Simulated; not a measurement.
Input for the program: R-PBE0/def2-TZVPPD on Si2H6 (SMILES [SiH3][SiH3]) with ghost functions, monomers drawn apart or pushed together. Files ending in .json are basis or fitting sets from the Basis Set Exchange.

Input:
```yaml
crystal:
  periodic: [false, false, false]
  atoms:
    - {symbol: Si, position_ang: [0.74856966, -0.99053090, 3.52593137]}
    - {symbol: Si, position_ang: [-0.78004663, 0.78575075, 3.62490867]}
    - {symbol: H, position_ang: [2.04316708, -0.60786986, 4.13870383]}
    - {symbol: H, position_ang: [1.01808466, -1.38242718, 2.11557743]}
    - {symbol: H, position_ang: [0.21742004, -2.18361512, 4.22763739]}
    - {symbol: H, position_ang: [-1.01257180, 1.13596021, 5.04765263]}
    - {symbol: H, position_ang: [-2.06743945, 0.39039537, 3.00917344]}
    - {symbol: H, position_ang: [-0.23821646, 1.96954484, 2.91937224]}
basis:
  gaussian:
    orbitals: def2-TZVPPD.json
    ghost_atoms:
      - {symbol: Br, position_ang: [-0.49929743, 0.26644676, -0.20399063]}
      - {symbol: H, position_ang: [0.26136496, -0.57131658, 0.66736226]}
hamiltonian:
  xc: {name: PBE0}
scf: {lower_state_search: off}
```

It printed:

```
Functional definition: PBE0
[...]
these checks for a lower state are left out or cut short: stability, starts, cluster_reference, orbital_swaps, neighbouring_geometries, increment
integrals: 0.27 GiB planned
1464 factors; their error is unknown
mean field: 1.78 GiB planned
mean field evaluation 1: about -15845.7963 eV, gradient 1.1e1 eV
mean field evaluation 2: about -15846.1656 eV, gradient 4.8e0 eV
mean field evaluation 4: about -15846.2327 eV, gradient 2.4e-1 eV
mean field evaluation 8: about -15846.2607 eV, gradient 3.1e-2 eV
mean field -15846.26065491 eV, -582.3393380868 hartree, gradient 3.3e-6 eV, S^2 0.000000; 0 other end points of the search recorded, 0 dependent functions left out
reference -15846.26069154 eV, -582.3393394327 hartree; 17, 17 occupied and 255, 255 virtual orbitals, 1464 factors
Total energy: -15846.26069154 eV, -582.3393394327 hartree
Checks for a lower state left out: stability, starts, cluster_reference, orbital_swaps, neighbouring_geometries, increment
```

The run converged.

Cost: about 4 core-seconds (a rough figure).
